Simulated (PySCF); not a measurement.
# doublet C2H2S+: levels of theory compared

We compute a comparison of 6 runs (UB3LYP/def2-SVPD, UM06-2X/def2-SVPD, UM06-L/def2-SVPD, UPBE0/def2-SVPD, USVWN5/def2-SVPD, UTPSS/def2-SVPD) of doublet C2H2S+. Input form: a Python script.

Program for the calculation: PySCF 2.14.0.

2 further runs of the same task are left out: 2 set aside as unsound or not needed. Runs told in other sessions of the task aren't counted.

## Step 1: The structure to begin with

The species is C2H2S+ (5 atoms), meant as a doublet with charge +1. SMILES of the parent species: `C#CS`. The coordinates come from a PBE0-D4/def2-TZVP relaxation. That shape belongs to the parent species and isn't relaxed for this state.

Bond lengths: C1–C2 1.204 Å, C2–S3 1.679 Å, C1–H4 1.064 Å, S3–H5 1.346 Å. Angles: C1–C2–S3 175.2°, C2–C1–H4 179.3°, C2–S3–H5 96.7°.

## Step 2: The energy at UB3LYP/def2-SVPD (run 1)

job.py reads:

```python
from pyscf import gto, dft

mol = gto.Mole()
mol.atom = '''
C     -2.261624    -0.646286     0.003590
C      0.001323    -0.422732     0.049322
S      3.172661    -0.373410     0.157603
H     -4.264734    -0.819007    -0.041196
H      3.446671     2.122351    -0.247554
'''
mol.basis = 'def2-svpd'
mol.spin = 1
mol.max_memory = 1860
mol.charge = 1
mol.verbose = 4
mol.unit = 'bohr'
mol.build()

calc0 = dft.UKS(mol, xc='b3lyp')
calc0.conv_tol = 1e-10
calc0.grids.level = 5
calc0.kernel()
if not calc0.converged:
    calc0 = calc0.newton().run(calc0.mo_coeff, calc0.mo_occ)

e_final = calc0.e_tot
print(f'total energy: {e_final:.8f} hartree')
```

Run with:

```bash
$ OMP_NUM_THREADS=1 python job.py
```

The program printed:

```text
PySCF version 2.14.0

[INPUT] num. atoms = 5
[INPUT] num. electrons = 29
[INPUT] charge = 1
[INPUT] spin (= nelec alpha-beta = 2S) = 1
[INPUT] symmetry False subgroup None
[INPUT] Mole.unit = bohr
[INPUT] Symbol           X                Y                Z      unit          X                Y                Z       unit  Magmom
[INPUT]  1 C     -1.196799880470  -0.341999822937   0.001899746187 AA   -2.261624000000  -0.646286000000   0.003590000000 Bohr   0.0
[INPUT]  2 C      0.000700101450  -0.223700140727   0.026100078397 AA    0.001323000000  -0.422732000000   0.049322000000 Bohr   0.0
[INPUT]  3 S      1.678899899175  -0.197600062330   0.083399915973 AA    3.172661000000  -0.373410000000   0.157603000000 Bohr   0.0
[INPUT]  4 H     -2.256800043436  -0.433399839984  -0.021799984381 AA   -4.264734000000  -0.819007000000  -0.041196000000 Bohr   0.0
[INPUT]  5 H      1.823899746739   1.123099782773  -0.130999935272 AA    3.446671000000   2.122351000000  -0.247554000000 Bohr   0.0

[... 41 lines left out ...]
WARN: HOMO -0.27264313132039 >= LUMO -0.272643131320391
[... 58 lines left out ...]
converged SCF energy = -475.023362772045  <S^2> = 0.76107898  2S+1 = 2.0110485
total energy: -475.02336277 hartree
```

It took 24 s on 1 thread of Arm Neoverse V2, shared host; peak memory 0.41 GiB.

## Step 3: The energy at UM06-2X/def2-SVPD (run 2)

start.xyz reads:

```xyz
5

C     -1.196800    -0.342000     0.001900
C      0.000700    -0.223700     0.026100
S      1.678900    -0.197600     0.083400
H     -2.256800    -0.433400    -0.021800
H      1.823900     1.123100    -0.131000
```

job.py reads:

```python
from pyscf import gto, dft

mol = gto.M(
    atom='start.xyz',
    charge=1,
    spin=1,
    basis='def2-svpd',
    verbose=3,
    max_memory=1860,
)

calc0 = dft.UKS(mol, xc='m06-2x')
calc0.conv_tol = 1e-10
calc0.grids.level = 5
calc0.kernel()
if not calc0.converged:
    calc0 = calc0.newton().run(calc0.mo_coeff, calc0.mo_occ)

e_tot = calc0.e_tot
print(f'total energy: {e_tot:.8f} hartree')
```

Run with:

```bash
$ OMP_NUM_THREADS=1 python job.py
```

The program printed:

```text
WARN: HOMO -0.271339002676446 >= LUMO -0.271339002676447

converged SCF energy = -474.946053443561  <S^2> = 0.76887896  2S+1 = 2.0187907
total energy: -474.94605344 hartree
```

Run time: 54 s. Hardware: 1 thread of Arm Neoverse V2, shared host; peak memory 0.47 GiB.

Runs 3 to 5 aren't shown in full; the table further down has their settings and results.

## Step 4: A single-point energy at UTPSS/def2-SVPD (run 6)

run.py reads:

```python
from pyscf import gto, dft

molecule = gto.M(
    atom='''
C     -2.261624    -0.646286     0.003590
C      0.001323    -0.422732     0.049322
S      3.172661    -0.373410     0.157603
H     -4.264734    -0.819007    -0.041196
H      3.446671     2.122351    -0.247554
''',
    basis='def2-svpd',
    charge=1,
    spin=1,
    verbose=4,
    max_memory=1860,
    unit='bohr',
)

mf = dft.UKS(molecule)
mf.xc = 'tpss'
mf.grids.level = 5
mf.conv_tol = 1e-10
mf.kernel()
if not mf.converged:
    mf = mf.newton().run(mf.mo_coeff, mf.mo_occ)

etot = mf.e_tot
print(f'total energy: {etot:.8f} hartree')
```

Run with:

```bash
$ OMP_NUM_THREADS=1 python run.py
```

The program printed:

```text
PySCF version 2.14.0

[INPUT] num. atoms = 5
[INPUT] num. electrons = 29
[INPUT] charge = 1
[INPUT] spin (= nelec alpha-beta = 2S) = 1
[INPUT] symmetry False subgroup None
[INPUT] Mole.unit = bohr
[INPUT] Symbol           X                Y                Z      unit          X                Y                Z       unit  Magmom
[INPUT]  1 C     -1.196799880470  -0.341999822937   0.001899746187 AA   -2.261624000000  -0.646286000000   0.003590000000 Bohr   0.0
[INPUT]  2 C      0.000700101450  -0.223700140727   0.026100078397 AA    0.001323000000  -0.422732000000   0.049322000000 Bohr   0.0
[INPUT]  3 S      1.678899899175  -0.197600062330   0.083399915973 AA    3.172661000000  -0.373410000000   0.157603000000 Bohr   0.0
[INPUT]  4 H     -2.256800043436  -0.433399839984  -0.021799984381 AA   -4.264734000000  -0.819007000000  -0.041196000000 Bohr   0.0
[INPUT]  5 H      1.823899746739   1.123099782773  -0.130999935272 AA    3.446671000000   2.122351000000  -0.247554000000 Bohr   0.0

[... 42 lines left out ...]
WARN: HOMO -0.271381287262207 >= LUMO -0.271381287262205
[... 54 lines left out ...]
converged SCF energy = -475.048587876503  <S^2> = 0.75869094  2S+1 = 2.0086721
total energy: -475.04858788 hartree
```

It took 51 s on 1 thread of Arm Neoverse V2, shared host; peak memory 0.47 GiB.

## Step 5: All runs side by side

| run | level | energy (Eh) | HOMO energy (eV) | LUMO energy (eV) | ⟨S²⟩ | wall time |
| --- | --- | --- | --- | --- | --- | --- |
| 1 | UB3LYP/def2-SVPD | -475.023363 | -14.76 | -11.92 | 0.761 | 24 s |
| 2 | UM06-2X/def2-SVPD | -474.946053 | -16.09 | -10.87 | 0.769 | 54 s |
| 3 | UM06-L/def2-SVPD | -474.993194 | -14.03 | -12.57 | 0.758 | 53 s |
| 4 | UPBE0/def2-SVPD | -474.766792 | -15.10 | -11.68 | 0.766 | 23 s |
| 5 | USVWN5/def2-SVPD | -472.912070 | -13.81 | -12.96 | 0.753 | 13 s |
| 6 | UTPSS/def2-SVPD | -475.048588 | -13.89 | -12.50 | 0.759 | 51 s |

## Step 6: What came out

| quantity | value |
| --- | --- |
| run 6: total energy | -475.04859 Eh |
| run 6: HOMO energy (highest over α and β) | -13.89 eV |
| run 6: LUMO energy (lowest over α and β) | -12.50 eV |
| run 6: ⟨S²⟩ | 0.759 |

What this shows: Totals of different functionals can't be ranked against each other. All runs together took 3.7 min, the longest 54 s.
